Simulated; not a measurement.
**Molecular dynamics of F₂H₂Si**

The input (input.yaml):

```yaml
crystal:
  periodic: [false, false, false]
  atoms:
    - { symbol: Si, position_ang: [0.144728, 0.103934, -0.491272] }
    - { symbol: F, position_ang: [0.721854, 1.46438, 0.095739] }
    - { symbol: F, position_ang: [1.245163, -1.023473, -0.275412] }
    - { symbol: H, position_ang: [-1.277363, -0.23337, -0.238479] }
    - { symbol: H, position_ang: [-0.834284, -0.311469, 0.909324] }
basis:
  gaussian: { orbitals: def2-TZVP }
hamiltonian:
  xc: pbe0
  dispersion: d4
md:
  timestep: 0.5
  n_steps: 200
  ensemble: nve
  temperature: 300.0
  initial_velocities: maxwell_boltzmann
  seed: 5613
```

Launched with:

```bash
$ dft run input.yaml --threads 2 --pin off --max-ram 3072MiB --backend cpu --events-out ev --progress --plain --runs-dir out
```

It starts at the highest image of a converged band. Of that band: Neighbouring images differ by up to 1.6 eV, so the band resolves the path poorly. A vibrational analysis at the climbing image gives one clearly imaginary mode, 1520i cm⁻¹: a first-order saddle point.

Output, in part (step lines, the closing report, with atoms numbered from 0):

```
md step     0: t =     0.00 fs  T =   300.0 K  F+E_penalty+E_count = -13337.85656967 eV  E_kin = 0.116334 eV  conserved = -13337.74023567 eV  (25 SCF iters)
md step     1: t =     0.50 fs  T =   295.3 K  F+E_penalty+E_count = -13337.85474388 eV  E_kin = 0.114527 eV  conserved = -13337.74021702 eV  (30 SCF iters)
md step     2: t =     1.00 fs  T =   282.2 K  F+E_penalty+E_count = -13337.84959931 eV  E_kin = 0.109425 eV  conserved = -13337.74017399 eV  (30 SCF iters)
md step     3: t =     1.50 fs  T =   262.2 K  F+E_penalty+E_count = -13337.84180397 eV  E_kin = 0.101690 eV  conserved = -13337.74011418 eV  (30 SCF iters)
md step     4: t =     2.00 fs  T =   237.9 K  F+E_penalty+E_count = -13337.83229706 eV  E_kin = 0.092251 eV  conserved = -13337.74004632 eV  (29 SCF iters)
md step     5: t =     2.50 fs  T =   211.9 K  F+E_penalty+E_count = -13337.82215024 eV  E_kin = 0.082171 eV  conserved = -13337.73997904 eV  (30 SCF iters)
md step     6: t =     3.00 fs  T =   187.0 K  F+E_penalty+E_count = -13337.81242958 eV  E_kin = 0.072510 eV  conserved = -13337.73991990 eV  (30 SCF iters)
md step     7: t =     3.50 fs  T =   165.6 K  F+E_penalty+E_count = -13337.80407305 eV  E_kin = 0.064198 eV  conserved = -13337.73987501 eV  (30 SCF iters)
[... lines left out ...]
Total energy: -13339.61925120 eV, -490.2219655628 hartree
Atom 0 at     0.855449     0.280389    -1.064919 Å, force    -0.059502     0.142432     0.152458 eV/Å
Atom 1 at     0.406590     1.384000     0.041450 Å, force     0.240323    -0.830540    -0.237044 eV/Å
Atom 2 at     1.066903    -1.119094    -0.281734 Å, force    -0.180823     0.688108     0.084586 eV/Å
Atom 3 at    -6.476690    -0.747043     8.686955 Å, force     1.074953    -2.047106     1.330145 eV/Å
Atom 4 at    -6.135401    -1.397006     9.109276 Å, force    -1.074950     2.047106    -1.330145 eV/Å
Dipole moment:     0.025362     0.022044    -0.187550 e Å
```

The steps, from the saved trajectory:

```tsv
time (fs)	T (K)	potential energy less start (eV)	conserved less start (meV/atom)
0.0	300	0.000	0.00
3.0	187	0.044	0.06
6.0	147	0.060	0.06
9.0	224	0.030	0.07
12.0	602	-0.116	0.22
15.0	2208	-0.741	-0.20
18.0	3403	-1.203	0.12
21.0	4311	-1.555	0.17
24.0	5143	-1.885	-1.41
27.0	5165	-1.894	-1.53
30.0	4602	-1.666	0.39
33.0	4666	-1.690	0.58
36.0	4962	-1.809	-0.15
39.0	5220	-1.912	-0.74
42.0	5090	-1.862	-0.98
45.0	4647	-1.683	0.48
48.0	4911	-1.793	-0.90
51.0	4968	-1.813	-0.69
54.0	4757	-1.729	-0.19
57.0	4516	-1.633	0.39
60.0	4402	-1.588	0.42
63.0	4892	-1.789	-1.56
66.0	4903	-1.791	-1.26
69.0	4465	-1.614	0.18
72.0	4351	-1.564	1.32
75.0	4633	-1.679	0.24
78.0	5248	-1.926	-1.39
81.0	5288	-1.942	-1.58
84.0	4741	-1.720	0.39
87.0	4729	-1.714	0.73
90.0	4945	-1.802	-0.09
93.0	5196	-1.903	-0.85
96.0	5065	-1.854	-1.17
99.0	4593	-1.662	0.48
```

The run went to its last step. The conserved energy stayed within 1.6 meV per atom of its start (net change 0.0092 meV per atom), so the integration is sound. The kinetic energy rose, since the run started high on the potential surface and went downhill. It ends in pieces (F2Si + H2), so much of that is their flight and rotation, not heat. A run of 0.1 ps of so small a system gives no equilibrium averages. The orbitals stay closed-shell, which can raise the energy where a bond breaks towards radicals; this wasn't checked here.

Between its relaxed ends the band would form Si1–H4, Si1–H5 and break H4–H5. These pairs go: Si1–H4 1.48 → 12.24 Å, Si1–H5 1.76 → 12.46 Å, H4–H5 1.23 → 0.85 Å. In the last frame they stand as before the step (other bonds may differ from the relaxed reactants and products). It ends as F2Si + H2. Pairs count as bonded within 1.25 times the sum of covalent radii (0.12 Å more for H–H).

Last frame:

```xyz
5
Properties=species:S:1:pos:R:3
Si 0.855 0.280 -1.065
F 0.407 1.384 0.041
F 1.067 -1.119 -0.282
H -6.477 -0.747 8.687
H -6.135 -1.397 9.109
```

The run took 3.5 min on 2 threads of Arm Neoverse V1, with other jobs on the host, peak memory 0.19 GiB.
